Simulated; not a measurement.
The first iterations of a band of AlH3O + H4Si (10 atoms, charge 0, multiplicity 1).

These are results of RKS PBE-D4/def2-SVP, not measurements.

```json
{
 "movable images": "5",
 "climbing image": "yes",
 "spring": "5.0 eV/Å²",
 "optimiser": "quadratic models (default)",
 "start path": "through a guess of the saddle point",
 "force threshold": "0.03 eV/Å",
 "iteration limit": "60",
 "end points": "relaxed"
}
```

Image 0:

```xyz
10
Properties=species:S:1:pos:R:3
Al 0.597 -1.182 -0.655
O 1.834 -0.677 -1.753
H -0.949 -1.136 -1.092
H 1.132 -1.934 0.645
H 0.417 0.664 0.408
Si -0.883 1.047 1.104
H 1.634 -0.291 -2.620
H -0.508 2.023 2.182
H -1.787 1.682 0.090
H -1.486 -0.194 1.689
```

Image 6:

```xyz
10
Properties=species:S:1:pos:R:3
Al 0.070 -1.227 -0.168
O 1.106 -0.026 -1.487
H -0.916 -1.992 -1.180
H 1.358 -1.978 0.441
H 0.599 0.758 -1.783
Si -0.879 0.662 1.118
H 1.935 0.322 -1.100
H 0.161 1.411 1.930
H -1.423 1.716 0.163
H -2.012 0.355 2.067
```

| iteration | highest image above the first end (eV) | largest band force component (eV/Å) |
| --- | --- | --- |
| 1 | 1.921 | 10.510 |
| 2 | 1.352 | 1.784 |
| 3 | 1.257 | 2.413 |
| 4 | 1.167 | 0.603 |
| 5 | 1.135 | 1.158 |
| 6 | 0.973 | 0.550 |

Does the band converge within its limit, and where does its top end?

The run converged. It ended after 18 iterations with the highest image 1.085 eV above the first end. A vibrational analysis at the climbing image gives one clearly imaginary mode, 1088i cm⁻¹: a first-order saddle point. The orbitals stay closed-shell, which can raise the energy where a bond breaks towards radicals; this wasn't checked here.

Time of the run: 120 s on 2 threads of Intel(R) Xeon(R) Platinum 8259CL CPU @ 2.50GHz (Skylake/Cascade Lake), on a shared host, peak memory 0.13 GiB.
